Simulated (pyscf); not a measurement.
`[OH2]` + `[OH][SiH2][O][SiH]` [singlet] → `[OH][SiH2][O][SiH2][OH]`, an insertion (singlet surface; H–O broken, O–Si, H–Si formed). Optimised with ωB97X-D3(BJ)/def2-SVP in PySCF. Energies in kcal/mol from the separated reactants.

Small-basis levels: PySCF with density fitting (which makes HF and MP2 cheap here), no dispersion term, spherical d functions. AM1 to PM7: differences of heats of formation from MOPAC, which are fitted to 298 K values and so differ in kind from electronic energies by zero-point and thermal terms. Cost: rough CPU time at the saddle relative to B3LYP/6-31G*, from one job on a shared machine; factors of about 2, as between PBE and B3LYP, don't rank the levels.

```json
[
 {"level": "HF/3-21G", "barrier": "21.8", "reaction energy": "-67.4", "cost": "0.06"},
 {"level": "MP2/6-31G*", "barrier": "8.2", "reaction energy": "-77.0", "cost": "0.1"},
 {"level": "PBE/6-31G*", "barrier": "-1.9", "reaction energy": "-72.5", "cost": "2"},
 {"level": "B3LYP/3-21G", "barrier": "-5.1", "reaction energy": "-71.6", "cost": "0.8"},
 {"level": "B3LYP/6-31G*", "barrier": "7.1", "reaction energy": "-72.4", "cost": "1"},
 {"level": "M06-2X/6-31G*", "barrier": "6.0", "reaction energy": "-77.5", "cost": "3"},
 {"level": "PM6", "barrier": "0.1", "reaction energy": "-78.2", "cost": "–"},
 {"level": "ωB97M-D3(BJ)/def2-TZVP", "barrier": "10.9", "reaction energy": "-71.5", "cost": "–"}
]
```

Against the last row the barrier runs from -16.0 (B3LYP/3-21G) to +10.9 kcal/mol (HF/3-21G). At PBE/6-31G*, B3LYP/3-21G this geometry lies under the separated reactants. That alone doesn't remove the barrier, since an adduct comes before the saddle. Each entry is a single point on another level's saddle. ωB97M-D3(BJ)/def2-TZVP has limits of its own. On the reactant side the descent ends in an adduct with a O–Si contact (not fully relaxed), 18.5 kcal/mol under the separated species and 27.1 kcal/mol under the saddle at ωB97X-D3(BJ)/def2-TZVP. What is counted as formed (O–Si) is already present as a longer contact in the reactant adduct; forming that adduct is a step of its own. At ωB97X-D3(BJ)/def2-TZVP the barrier from the zero used here is 8.6 kcal/mol. HO–SiH₂–O–SiH: [singlet] lies 14.0 kcal/mol over its isomer HO–Si:–O–SiH₃ [singlet] (electronic energy, ωB97M-D3(BJ)/def2-TZVP). This is the saddle that the search found; another between the same sides may lie lower.
